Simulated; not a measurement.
**hcp Tl: surface energy of the (0001) face by level of theory**

No measured value is used here.

### Question
Put these levels in order of the surface energy of the (0001) face that they give for hcp Tl, smallest first: LDA, PBE, PBEsol.

### Answer
PBE (0.28 J/m²), PBEsol (0.38 J/m²), LDA (0.45 J/m²)

Density-functional levels without +SOC have no spin–orbit coupling. Computed faces are unreconstructed. Each level is taken at its own relaxed cell. The program's density-functional and Hartree–Fock values are scalar-relativistic unless marked +SOC, with PAW data made under PBE.
